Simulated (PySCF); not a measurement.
C3H4N2, SMILES c1cn[nH]c1, point group Cs.

Force field and properties: B3LYP/pcSseg-1 (PySCF, grid level 2). Vibrational terms come from second-order perturbation theory with semi-diagonal cubic constants, by steps of ±0.6 along the normal coordinates of each isotopologue. The parent has the commonest isotopes.

Equilibrium geometry in the parent's principal axes a, b, c (Å):

```tsv
atom	a	b	c
C1	1.00	0.70	0.00
C2	-0.36	1.10	0.00
N3	-1.18	0.05	0.00
N4	-0.35	-1.02	0.00
C5	0.96	-0.68	0.00
H6	1.88	1.33	0.00
H7	-0.77	2.10	0.00
H8	-0.75	-1.94	0.00
H9	1.74	-1.42	0.00
```

Ground-state constants (MHz). Parent: 9575.9, 9353.5, 4729.7. A species with one ²H: 9388.1, 8722.0, 4519.6.

Q: Which position carries the label?

A: Moments I = 505379/B are 52.7762, 54.0308, 106.8512 and 53.8319, 57.9433, 111.8194 u Å². With M = 68.0374 u and Δm = 1.0063 u, μ = MΔm/(M + Δm) = 0.9916 u. Kraitchman's equations give |a|, |b|, |c| = 0.791, 2.094, 0.005 Å. That is H7, whose equilibrium values are 0.767, 2.098, 0.000 Å.

Time and hardware: the PySCF run behind this (9 atoms in its input) needed 21 min (wall time) on one thread of Intel Xeon Platinum 8488C, with a peak memory of 0.57 GiB. The host was shared, so the time is rough.
